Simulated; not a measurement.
**Silver, fcc: B3LYP after BLYP**

Aim: see what exact exchange does to the levels, and what it costs. Spin polarisation is left out. The cell comes from an earlier BLYP relaxation. Exact exchange is dear, so the k-mesh is coarse, and BLYP is run on the same mesh for comparison.

Program: an electronic-structure code. Level of theory: DFT, plane waves (420 eV) with PBE-made PAW files, scalar-relativistic; functionals as named at each step. These are calculated values, not measurements.

### 1 The structure to begin with

Symmetry: Fm-3m, No. 225, cubic system. The conventional cell has a = 4.258 Å, b = 4.258 Å, c = 4.258 Å, α = 90.00°, β = 90.00°, γ = 90.00°. Ag (site symmetry m-3m) is surrounded by 12 Ag at 3.01 Å.

Structure file:

```cif
data_structure
_symmetry_space_group_name_H-M 'Fm-3m'
_symmetry_Int_Tables_number 225
_cell_length_a 4.2580
_cell_length_b 4.2580
_cell_length_c 4.2580
_cell_angle_alpha 90.000
_cell_angle_beta 90.000
_cell_angle_gamma 90.000
_cell_volume 77.20
loop_
_atom_site_label
_atom_site_type_symbol
_atom_site_symmetry_multiplicity
_atom_site_Wyckoff_symbol
_atom_site_fract_x
_atom_site_fract_y
_atom_site_fract_z
_atom_site_occupancy
Ag1 Ag 4 a 0.00000 0.00000 0.00000 1
```

### 2 BLYP, coarse mesh

The run with BLYP.

File input.yaml:

```yaml
crystal:
  lattice:
    - [0.0, 2.128976253, 2.128976253]
    - [2.128976253, 0.0, 2.128976253]
    - [2.128976253, 2.128976253, 0.0]
  atoms:
    - { symbol: Ag, position: [0.0, 0.0, 0.0] }
hamiltonian:
  xc: blyp
  pseudopotentials:
    kind: paw
    paw:
      Ag: "pseudopotentials/Ag.paw"
basis:
  ecutwfc: 420
  fft_grid_basis: typed
kpoints:
  mp_grid: { grid: [7, 7, 7], shift: [0, 0, 0] }
magnetization:
  spin_polarized: false
scf:
  occupations: { method: fermi_dirac, width: 0.1 }
```

The log of the run (excerpt; [...] marks lines left out):

```text
Warning: RAYON_NUM_THREADS=4 ignored (pool sized by the plan → 4); use --threads N
[...]
Pseudopotentials: kind: paw
Pseudopotential: Ag, paw, valence charge 19, recommended cutoff 420 eV (normal), <dir>
Functional definition: BLYP
[...]
Crystal: 1 atoms, lattice volume = 19.299 Å³
Basis set: ecut = 420 eV, 339 PW (Γ), exchange–correlation on 48×48×48 points (8 copies of the dense FFT grid, shifted against one another)
Bands: 14, of which v1, the nominal top of the filled ones, is band 10 counted from 1 (9 counted from 0)
Symmetry: 48 space group operations
Space group: Fm-3m (ITA 225), of the structure as read, at distance tolerance 2.7e-5 Å
k-points: 20 of 343
[...]
SCF iter   1: F=—  HF=-7605.796874 eV  |F-HF|=—  |Δ(HF+E_count)|=         —  Δρ=4.91e-3  dr2=3.49e-3  ethr=1.77e-3  ⟨swp⟩=4.8  Hψ=1407  notcnv=0
[...]
SCF iter   6: F=-7605.797643 eV  HF=-7605.797643 eV  |F-HF|=1.06e-10  |Δ(HF+E_count)|=   3.74e-9  Δρ=7.70e-7  dr2=3.61e-11  ethr=3.88e-11  ⟨swp⟩=1.0  Hψ=735  notcnv=0
[...]
SCF converged after 6 iterations
Free energy (F): -7605.797643 eV
[...]
E sigma→0 (E₀):  -7605.795541 eV
Entropy (-TS):   -0.004204 eV (-4.204 meV/atom)
Fermi energy:    15.670834 eV
[...]
```

Wall time 0.35 s (4 threads of an x86-64 CPU, shared host); peak memory 0.31 GiB.

### 3 B3LYP on the coarse mesh

The run with B3LYP.

input.yaml: that of step 2 with these lines changed.

```diff
@@ -8,3 +8,3 @@
 hamiltonian:
-  xc: blyp
+  xc: b3lyp
   pseudopotentials:
```

The log of the run (excerpt; [...] marks lines left out):

```text
Warning: RAYON_NUM_THREADS=4 ignored (pool sized by the plan → 4); use --threads N
[...]
[... 2 set-up lines as earlier in the session ...]
Functional definition: B3LYP
[...]
Crystal: 1 atoms, lattice volume = 19.299 Å³
Basis set: ecut = 420 eV, 339 PW (Γ), exchange–correlation on 48×48×48 points (8 copies of the dense FFT grid, shifted against one another)
Bands: 14, of which v1, the nominal top of the filled ones, is band 10 counted from 1 (9 counted from 0)
[... 2 set-up lines as earlier in the session ...]
k-points: 20 of 343
[...]
SCF iter   1: F=—  HF=-7601.353084 eV  |F-HF|=—  |Δ(HF+E_count)|=         —  Δρ=4.56e-3  dr2=2.55e-3  ethr=1.77e-3  ⟨swp⟩=8.4  Hψ=1214  notcnv=0
[...]
Frozen-core exchange: fock
[...]
SCF 2 stopped early in 5 iterations: F = -7603.889144 eV  dr2 = 2.72e-6
[...]
hybrid outer 2: dexx = +1.415e-7 eV, tail = 9.08e-8 eV, Δε = 4.02e-3 eV (about 4.11e-4 eV left of the loop's levels)
hybrid SCF converged: 2 outer / 7 inner (+6 warm-up), last move |dexx| = 1.42e-7 eV, tail = 9.08e-8 eV
Stability not checked: this state was not tested for a lower state beside it, because the functional holds exact exchange (a hybrid, or Hartree-Fock), whose exchange loop this test does not read (fock_operator; see scf.lower_state_search)
Free energy (F): -7603.889226 eV
Frozen-core exchange: fock
[...]
E sigma→0 (E₀):  -7603.887526 eV
Entropy (-TS):   -0.003399 eV (-3.399 meV/atom)
Fermi energy:    15.561376 eV
[...]
--- Band table (eV; the first three rows and the last of 20) ---
  k-point 0: bands = ["-81.2161", "-43.5662", "-43.5662", "-43.5662", "6.9825", "9.0092", "9.0092", "9.0092", "9.8604", "9.8604", "31.6755", "34.5158"]
[...]
  guard bands above this table: 2 of the run's 14 bands. The solve was not asked for them (output.publish_guard_bands: true or output.eigenvalues: true publishes all)
```

Wall time 3.7 s (4 threads of an x86-64 CPU, shared host); peak memory 0.92 GiB.

### 4 The functionals compared

```
functional               gap on the mesh  Fermi energy (eV)  SCF cycles  exchange loops  CPU time
      BLYP  none (levels filled in part)             15.671           6               -    0.53 s
     B3LYP  none (levels filled in part)             15.561          13               2      10 s
```

### 5 Results

| quantity | value |
| --- | --- |
| BLYP: gap | none (levels filled in part) |
| B3LYP: gap | none (levels filled in part) |
| B3LYP: SCF cycles, exchange loops | 13, 2 |
| B3LYP: CPU time over that of BLYP | 20 |

Neither BLYP nor B3LYP shows a clean gap on this mesh. The hybrid took 20 times as much CPU time as BLYP on the same settings. The exchange operator of B3LYP was renewed in 2 outer loops. The cell taken over is 13 % larger than the measured one (17.06 Å³/atom, COD), which weighs on all values here. The total energies in the logs cannot be compared from one functional to another.
